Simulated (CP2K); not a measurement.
# C3H2FN (SMILES C=C(F)C#N) at GFN2-xTB

Aim: the energy change on altering one bond length of C3H2FN at GFN2-xTB, from 2 runs. 

The calculation is run with CP2K 2026.2.

3 further runs of the same task are left out: 2 that didn't finish, 1 set aside as unsound or not needed.

### Step 1. The structure to begin with

C3H2FN has 7 atoms, charge 0, and is taken as a singlet. SMILES: `C=C(F)C#N`. Geometry: relaxed at GFN2-xTB.

Bond lengths: C1–C2 1.327 Å, C2–F3 1.346 Å, C2–C4 1.421 Å, C4–N5 1.145 Å, C1–H6 1.074 Å, C1–H7 1.076 Å. Angles: C1–C2–F3 121.3°, C1–C2–C4 124.0°, F3–C2–C4 114.6°, C2–C4–N5 179.4°, C2–C1–H6 120.6°, C2–C1–H7 120.9°, H6–C1–H7 118.5°.

### Step 2. Energy and forces at GFN2-xTB

molecule.inp reads:

```
&FORCE_EVAL
   METHOD Quickstep
   &DFT
      &QS
         METHOD XTB
         EPS_DEFAULT 1.0E-10
         &XTB
            GFN_TYPE TBLITE
            &TBLITE
               METHOD GFN2
            &END TBLITE
            CHECK_ATOMIC_CHARGES F
         &END XTB
      &END QS
      &POISSON
         PERIODIC NONE
         POISSON_SOLVER ANALYTIC
      &END POISSON
      &SCF
         SCF_GUESS ATOMIC
         EPS_SCF 1.0E-06
         MAX_SCF 150
         ADDED_MOS 2
         &DIAGONALIZATION
            ALGORITHM STANDARD
         &END DIAGONALIZATION
         &MIXING
            METHOD DIRECT_P_MIXING
            ALPHA 0.4
         &END MIXING
         &SMEAR ON
            METHOD FERMI_DIRAC
            ELECTRONIC_TEMPERATURE [K] 300
         &END SMEAR
      &END SCF
      &PRINT
         &MOMENTS
            PERIODIC F
            REFERENCE COM
            MAX_MOMENT 1
         &END MOMENTS
         &MO ON
            ENERGIES T
            OCCUPATION_NUMBERS T
            NDIGITS 6
            &EACH
               QS_SCF 0
            &END EACH
            ADD_LAST NUMERIC
         &END MO
         &HIRSHFELD OFF
         &END HIRSHFELD
      &END PRINT
   &END DFT
   &SUBSYS
      &CELL
         ABC 15 15.1 14.3
         PERIODIC NONE
      &END CELL
      &COORD
         UNIT bohr
         C      1.5334750    -0.2560201     1.2760754
         C     -0.3222550    -0.6692843    -0.3586133
         F     -0.8948231    -3.0197634    -1.1430008
         C     -1.8505899     1.2685165    -1.4181828
         N     -3.0688963     2.8438866    -2.2619077
         H      1.9713245     1.6293219     1.8868159
         H      2.6317838    -1.7966760     2.0188133
      &END COORD
      &TOPOLOGY
         &CENTER_COORDINATES
         &END CENTER_COORDINATES
      &END TOPOLOGY
   &END SUBSYS
   &PRINT
      &FORCES ON
      &END FORCES
   &END PRINT
&END FORCE_EVAL
&GLOBAL
   PROJECT_NAME molecule
   RUN_TYPE ENERGY_FORCE
   PRINT_LEVEL MEDIUM
&END GLOBAL
```

The run is started by

```
$ OMP_NUM_THREADS=1 cp2k.psmp molecule.inp > molecule.out
```

Output (excerpt; [...] marks lines left out):

```text
CP2K| version string:                                       CP2K version 2026.2
[...]
 GLOBAL| Method name                                                        CP2K
[...]
 GLOBAL| Run type                                                   ENERGY_FORCE
[...]
                             - Atoms:                                          7
[...]
                             - Spherical basis functions:                     22
[...]
 Number of electrons:                                                         26
[...]
  *** SCF run converged in    14 steps ***
[...]
  Fermi energy:                                                -0.33421827798632
[...]
 TB_DIPOLE| Moment [Debye]          1.76821276       0.29641172       1.54678327
 TB_DIPOLE| Derivative [a.u.]       0.00000000       0.00000000       0.00000000
[...]
 ENERGY| Total FORCE_EVAL ( QS ) energy [hartree]            -15.011523221969432
 FORCES| Atomic forces [hartree/bohr]
 FORCES|   Atom     x               y               z               |f|
 FORCES|      1 -4.63163708E-05  7.25441668E-05 -2.60188859E-05   8.99157648E-05
 FORCES|      2 -2.77852510E-05  5.99388541E-05  2.32206870E-05   7.00277567E-05
 FORCES|      3  1.57926778E-05  5.10768599E-06  1.86824086E-05   2.49905886E-05
 FORCES|      4  8.95809804E-06 -2.10978186E-04 -1.10961356E-04   2.38546568E-04
 FORCES|      5  4.03370584E-05  8.56050480E-05  9.30182281E-05   1.32693984E-04
 FORCES|      6  1.70283106E-05  4.83627503E-05  2.48058965E-05   5.69583311E-05
 FORCES|      7 -8.01452308E-06 -6.05803191E-05 -2.27469784E-05   6.52045449E-05
 FORCES| Sum     2.89705597E-16 -7.28583860E-17  1.38777878E-16
 FORCES| Total atomic force                                       3.29388793E-16
[...]
```

Wall time 0.22 s (1 thread of Arm Neoverse V2, shared host).

### Step 3. The distorted shape at the same level

job.inp reads:

```
&GLOBAL
  PROJECT job
  RUN_TYPE ENERGY_FORCE
  PRINT_LEVEL MEDIUM
&END GLOBAL

&FORCE_EVAL
  METHOD Quickstep
  &DFT
    CHARGE 0
    MULTIPLICITY 1
    &QS
      METHOD XTB
      EPS_DEFAULT 1.0E-10
      &XTB
        GFN_TYPE TBLITE
        &TBLITE
          METHOD GFN2
        &END TBLITE
        CHECK_ATOMIC_CHARGES F
      &END XTB
    &END QS
    &POISSON
      PERIODIC NONE
      POISSON_SOLVER ANALYTIC
    &END POISSON
    &SCF
      SCF_GUESS ATOMIC
      EPS_SCF 1.0E-06
      MAX_SCF 150
      ADDED_MOS 2
      &DIAGONALIZATION
        ALGORITHM STANDARD
      &END DIAGONALIZATION
      &MIXING
        METHOD DIRECT_P_MIXING
        ALPHA 0.4
      &END MIXING
      &SMEAR ON
        METHOD FERMI_DIRAC
        ELECTRONIC_TEMPERATURE [K] 300
      &END SMEAR
    &END SCF
    &PRINT
      &MOMENTS
        PERIODIC F
        REFERENCE COM
        MAX_MOMENT 1
      &END MOMENTS
      &MO ON
        ENERGIES T
        OCCUPATION_NUMBERS T
        NDIGITS 6
        &EACH
          QS_SCF 0
        &END EACH
        ADD_LAST NUMERIC
      &END MO
      &HIRSHFELD OFF
      &END HIRSHFELD
    &END PRINT
  &END DFT
  &SUBSYS
    &CELL
      ABC [angstrom] 15.8 16.1 14.8
      PERIODIC NONE
    &END CELL
    &COORD
      UNIT bohr
      C      3.0617702    -2.1937698     2.3356165
      C      1.2060402    -2.6070340     0.7009278
      F      0.6334721    -4.9575132    -0.0834598
      C     -1.8505899     1.2685165    -1.4181828
      N     -3.0688963     2.8438866    -2.2619077
      H      3.4996197    -0.3084279     2.9463570
      H      4.1600790    -3.7344257     3.0783544
    &END COORD
    &TOPOLOGY
      &CENTER_COORDINATES
      &END CENTER_COORDINATES
    &END TOPOLOGY
  &END SUBSYS
  &PRINT
    &FORCES ON
    &END FORCES
  &END PRINT
&END FORCE_EVAL
```

The run is started by

```
$ OMP_NUM_THREADS=1 cp2k.psmp -i job.inp -o job.out
```

Output (excerpt; [...] marks lines left out):

```text
CP2K| version string:                                       CP2K version 2026.2
[...]
 GLOBAL| Method name                                                        CP2K
[...]
 GLOBAL| Run type                                                   ENERGY_FORCE
[...]
                             - Atoms:                                          7
[...]
                             - Spherical basis functions:                     22
[...]
 Number of electrons:                                                         26
[...]
  *** SCF run converged in    23 steps ***
[...]
  Fermi energy:                                                -0.39369481938741
[...]
 TB_DIPOLE| Moment [Debye]          2.25042637      -0.50269317       1.85688085
 TB_DIPOLE| Derivative [a.u.]       0.00000000       0.00000000       0.00000000
[...]
 ENERGY| Total FORCE_EVAL ( QS ) energy [hartree]            -14.818336094231569
 FORCES| Atomic forces [hartree/bohr]
 FORCES|   Atom     x               y               z               |f|
 FORCES|      1 -2.93378699E-02  1.48050655E-02 -2.31574869E-02   4.02016141E-02
 FORCES|      2  1.41802264E-02 -1.27224567E-02  1.04896970E-02   2.17479532E-02
 FORCES|      3 -5.78427685E-03  2.60151311E-02 -1.65390315E-03   2.67016910E-02
 FORCES|      4  1.01853302E-02 -1.25567397E-02  7.07126049E-03   1.76469654E-02
 FORCES|      5  8.77085246E-03 -1.16002863E-02  6.05125052E-03   1.57515754E-02
 FORCES|      6  7.96017508E-04 -5.04832427E-04  6.17978720E-04   1.12711905E-03
 FORCES|      7  1.18972021E-03 -3.43588149E-03  5.81203318E-04   3.68218863E-03
 FORCES| Sum     2.53703308E-16 -5.98479599E-17 -4.53304928E-16
 FORCES| Total atomic force                                       5.22907740E-16
[...]
```

It took 0.22 s on 1 thread of Arm Neoverse V2, shared host.

### Step 4. Outcome

At GFN2-xTB:

| quantity | value |
| --- | --- |
| first shape: total energy | -15.01152 Eh |
| first shape: dipole moment (from atomic charges alone) | 2.37 D |
| first shape: HOMO energy | -12.32 eV |
| first shape: LUMO energy | -8.20 eV |
| first shape: HOMO–LUMO gap | 4.12 eV |
| first shape: largest force on an atom | 0.012 eV/Å |
| distorted shape: total energy | -14.81834 Eh |
| distorted shape: dipole moment (from atomic charges alone) | 2.96 D |
| distorted shape: HOMO energy | -11.10 eV |
| distorted shape: LUMO energy | -10.32 eV |
| distorted shape: HOMO–LUMO gap | 0.78 eV |
| distorted shape: largest force on an atom | 2.067 eV/Å |
| energy change with the C2–C4 bond stretched from 1.421 to 2.842 Å | 5.257 eV |

What this shows: One bond (distorted shape) is far stretched, which a spin-restricted single reference describes badly. With the C2–C4 bond stretched from 1.421 to 2.842 Å the energy rises by 5.26 eV (121 kcal/mol). A restricted reference can't describe the breaking bond well at this length. The dipole (first shape) comes from point charges on the atoms alone, without atomic dipoles, so it is partial. The dipole (distorted shape) comes from point charges on the atoms alone, without atomic dipoles, so it is partial.
